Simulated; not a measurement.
**How the surface energy of the (11-20) face (lowest termination tried) of wurtzite BeO moves with the method**

No measured value is used here.

```tsv
level (code)	value (J/m²)
PBE	1.34
PBEsol	1.57
r²SCAN	…
```

Question: Some entries are withheld; supply them.

Answer: 
- r²SCAN, value (J/m²): 1.62

Computed faces are unreconstructed. Each level is taken at its own relaxed cell. The program's density-functional and Hartree–Fock values are scalar-relativistic unless marked +SOC, with PAW data made under PBE.
